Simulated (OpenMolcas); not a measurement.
# One shape, several levels: doublet C5H10S+

Wanted: a comparison of 4 runs (UHF/3-21G, UBHLYP/6-31G*, UPBE/6-31G*, UB3LYP/6-31G*) of doublet C5H10S+. 

The calculation is run with OpenMolcas 26.06.

### 1 The system as given

C5H10S+ has 16 atoms, charge +1, and is taken as a doublet. As SMILES of the parent species, `C1CCSCC1`. Geometry: relaxed at PBE0-D4/def2-TZVP. This is one conformer, not always the lowest. That shape belongs to the parent species and isn't relaxed for this state.

Bond lengths: C1–C2 1.523 Å, C2–C3 1.518 Å, C3–S4 1.805 Å, S4–C5 1.805 Å, C1–C6 1.523 Å, C5–C6 1.518 Å, C1–H7 1.094 Å, C1–H8 1.098 Å, C2–H9 1.095 Å, C2–H10 1.096 Å, C3–H11 1.092 Å, C3–H12 1.095 Å, C5–H13 1.095 Å, C5–H14 1.092 Å, C6–H15 1.096 Å, C6–H16 1.095 Å. Some angles: C1–C2–C3 112.6°, C2–C1–C6 113.2°, C2–C3–S4 112.7°, C3–S4–C5 98.0°, S4–C5–C6 112.7°, C1–C6–C5 112.6°, C1–C2–H9 109.7°, C1–C2–H10 109.5°, C3–C2–H9 109.0°, C3–C2–H10 108.9°.

### 2 A single-point energy at UHF/3-21G (run 1)

geom.xyz reads:

```xyz
16

C     -0.398760    -0.017830     1.126410
C      1.071790    -0.296150     0.844950
C      1.296880    -0.907950    -0.526420
S      0.739300     0.163020    -1.867850
C     -0.957030     0.410440    -1.303460
C     -1.031310     0.934030     0.119910
H     -0.506890     0.391650     2.134830
H     -0.950800    -0.966620     1.117870
H      1.643940     0.634730     0.917590
H      1.467470    -0.976990     1.606950
H      2.358650    -1.083230    -0.711850
H      0.786590    -1.874030    -0.605850
H     -1.504860    -0.533680    -1.395820
H     -1.401590     1.116260    -2.008200
H     -2.082070     1.099260     0.383240
H     -0.531290     1.907100     0.167690
```

test.input reads:

```
* C5H10S Hartree-Fock
&GATEWAY
BasLib = $CurrDir
Coord = geom.xyz
Basis = 3-21G
Group = NoSym
&SEWARD
&SCF
UHF
Charge = 1
Spin = 2
Thresholds = 1e-10 1e-07 1e-07 1e-05
PrOrbitals = 0
```

The basis set 3-21G is read from a file made from the Basis Set Exchange's data (not shown).

Started as:

```bash
export MOLCAS_MEM=1860
pymolcas test.input > test.log
```

Standard output:

```text
--- Start Module: gateway ---
[...]
--- Stop Module: gateway /rc=_RC_ALL_IS_WELL_ ---
--- Start Module: seward ---
[...]
      Basis functions           78
--- Stop Module: seward /rc=_RC_ALL_IS_WELL_ ---
[...]
--- Start Module: scf ---
[...]
       Convergence after  22 Iterations
[...]
::    Total SCF energy                               -589.3699790357
[...]
      Total spin, S                                     0.5045616611
[...]
      Total electronic charge=   55.000000
      Total            charge=    1.000000
[...]
      Dipole Moment (debye):
      Origin of the operator (angstrom)=    0.2223    0.0627   -0.5386
                   X= -9.1904E-02               Y= -7.4094E-01               Z= -9.9053E-01           Total=  1.2404E+00
      Center of Charge (angstrom)
[...]
--- Stop Module: scf /rc=_RC_ALL_IS_WELL_ ---
[...]
```

It took 6.6 s on 1 thread of Arm Neoverse V1, shared host; peak memory 0.44 GiB.

### 3 The energy at UBHLYP/6-31G(d) (spherical functions) (run 2)

test.inp reads:

```
>>> EXPORT MOLCAS_PRINT=2

&GATEWAY
  BASLIB=$CurrDir
  COORD
  16
  angstrom
  C       -0.398760      -0.017830       1.126410
  C        1.071790      -0.296150       0.844950
  C        1.296880      -0.907950      -0.526420
  S        0.739300       0.163020      -1.867850
  C       -0.957030       0.410440      -1.303460
  C       -1.031310       0.934030       0.119910
  H       -0.506890       0.391650       2.134830
  H       -0.950800      -0.966620       1.117870
  H        1.643940       0.634730       0.917590
  H        1.467470      -0.976990       1.606950
  H        2.358650      -1.083230      -0.711850
  H        0.786590      -1.874030      -0.605850
  H       -1.504860      -0.533680      -1.395820
  H       -1.401590       1.116260      -2.008200
  H       -2.082070       1.099260       0.383240
  H       -0.531290       1.907100       0.167690
  BASIS=6-31Gs
  GROUP=NoSym

&SEWARD
  GRIDINPUT
  Grid=UltraFine
  End of Grid

&SCF
  UHF
  CHARGE=1
  SPIN=2
  KSDFT=HYB_GGA_XC_BHANDHLYP
  THRESHOLDS=1e-10 1e-07 1e-07 1e-05
  PRORBITALS=1 1
```

The basis set 6-31G* is read from a file made from the Basis Set Exchange's data (not shown).

Started as:

```bash
export MOLCAS_MEM=1860
pymolcas test.inp > test.log
```

Standard output:

```text
--- Start Module: gateway ---
[...]
--- Stop Module: gateway /rc=_RC_ALL_IS_WELL_ ---
--- Start Module: seward ---
[...]
      Basis functions          108
--- Stop Module: seward /rc=_RC_ALL_IS_WELL_ ---
[...]
--- Start Module: scf ---
[...]
       Convergence after  21 Iterations
[...]
::    Total KS-DFT energy                            -594.2977490636
[...]
      Total spin, S                                     0.5028395590
[...]
      Total electronic charge=   55.000000
      Total            charge=    1.000000
[...]
      Dipole Moment (debye):
      Origin of the operator (angstrom)=    0.2223    0.0627   -0.5386
                   X=  3.4533E-03               Y= -6.5137E-01               Z= -1.1152E+00           Total=  1.2915E+00
      Center of Charge (angstrom)
[...]
--- Stop Module: scf /rc=_RC_ALL_IS_WELL_ ---
[...]
```

Run time: 2.3 min. Hardware: 1 thread of Arm Neoverse V1, shared host; peak memory 0.63 GiB.

Run 3 isn't shown in full; the table further down has it.

### 4 A single-point energy at UB3LYP/6-31G(d) (Cartesian functions) (run 4)

run.inp reads:

```
&gateway
baslib=$CurrDir
coord
16
angstrom
C       -0.398760      -0.017830       1.126410
C        1.071790      -0.296150       0.844950
C        1.296880      -0.907950      -0.526420
S        0.739300       0.163020      -1.867850
C       -0.957030       0.410440      -1.303460
C       -1.031310       0.934030       0.119910
H       -0.506890       0.391650       2.134830
H       -0.950800      -0.966620       1.117870
H        1.643940       0.634730       0.917590
H        1.467470      -0.976990       1.606950
H        2.358650      -1.083230      -0.711850
H        0.786590      -1.874030      -0.605850
H       -1.504860      -0.533680      -1.395820
H       -1.401590       1.116260      -2.008200
H       -2.082070       1.099260       0.383240
H       -0.531290       1.907100       0.167690
basis=6-31Gs
group=NoSym
&seward
gridinput
Grid=UltraFine
End of Grid
&scf
uhf
charge=1
spin=2
ksdft=B3LYP
thresholds=1e-10 1e-07 1e-07 1e-05
prorbitals=1 1
```

The basis set 6-31G* is read from a file made from the Basis Set Exchange's data (not shown).

Started as:

```bash
export MOLCAS_MEM=1860
pymolcas run.inp > run.log
```

Standard output:

```text
--- Start Module: gateway ---
[...]
--- Stop Module: gateway /rc=_RC_ALL_IS_WELL_ ---
--- Start Module: seward ---
[...]
      Basis functions          114
--- Stop Module: seward /rc=_RC_ALL_IS_WELL_ ---
[...]
--- Start Module: scf ---
[...]
       Convergence after  21 Iterations
[...]
::    Total KS-DFT energy                            -594.4488093563
[...]
      Total spin, S                                     0.5016516653
[...]
      Total electronic charge=   55.000000
      Total            charge=    1.000000
[...]
      Dipole Moment (debye):
      Origin of the operator (angstrom)=    0.2223    0.0627   -0.5386
                   X= -1.1072E-01               Y= -6.5966E-01               Z= -7.9808E-01           Total=  1.0413E+00
      Center of Charge (angstrom)
[...]
--- Stop Module: scf /rc=_RC_ALL_IS_WELL_ ---
[...]
```

Run time: 2.6 min. Hardware: 1 thread of Arm Neoverse V1, shared host; peak memory 0.69 GiB.

### 5 All runs side by side

```csv
run,level,integration grid,Cartesian functions,energy (Eh),HOMO energy (eV),LUMO energy (eV),⟨S²⟩,wall time
1,UHF/3-21G,–,no,-589.369979,-17.07,-6.19,0.759,6.6 s
2,UBHLYP/6-31G* (spherical functions),UltraFine,no,-594.297749,-15.05,-9.28,0.756,2.3 min
3,UPBE/6-31G* (spherical functions),UltraFine,no,-593.977899,-12.33,-11.22,0.752,2.5 min
4,UB3LYP/6-31G* (Cartesian functions),UltraFine,yes,-594.448809,-13.50,-10.64,0.753,2.6 min
```

### 6 Results

| quantity | value |
| --- | --- |
| run 4: total energy | -594.44881 Eh |
| run 4: HOMO energy (highest over α and β) | -13.50 eV |
| run 4: LUMO energy (lowest over α and β) | -10.64 eV |
| run 4: ⟨S²⟩ | 0.753 |

Totals of different functionals can't be ranked against each other. All runs together took 7.5 min, the longest 2.6 min.
